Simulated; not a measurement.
A made-up structure of C3H2F, doublet:

C1  (-0.536, 1.177, -0.825)
C2  (-0.099, 0.253, -0.162)
C3  (0.412, -0.758, 0.598)
F4  (-0.046, -2.001, 0.454)
H5  (-0.917, 1.981, -1.409)
H6  (-0.153, 2.092, -0.452)
(Å)

It is relaxed with PBE-D4/def2-SVP and then PBE0-D4/def2-TZVP. Atoms count as bonded within 1.22 times the sum of their covalent radii (H–H: 0.88 Å). The end point is not checked to be a true minimum.

Q: Does its bonding change? (Judge from chemistry; the calculation decides.)

A: By the calculation: No: no bond forms or breaks.

Where it ends: The first stage lowers the energy by 3.41 eV in 13 steps. It ends as C₃H₂F ([CH2][C][C][F]):
C1  (-0.411, 1.484, -0.698)
C2  (-0.181, 0.224, -0.209)
C3  (0.024, -0.889, 0.223)
F4  (0.238, -2.059, 0.677)
H5  (-0.758, 1.628, -1.713)
H6  (-0.251, 2.356, -0.077)
(Å)

Labels in which every atom is bracketed show which atoms are joined, not bond orders.

For scale, one of the runs: PBE0-D4/def2-TZVP relaxation, 136 basis functions, launched by `dft run in.yaml --threads 2 --pin off --events-out ev --progress --plain --max-ram 4352MiB`. The run took about 37 s on 2 CPU threads of an Arm Neoverse V1 (shared host).
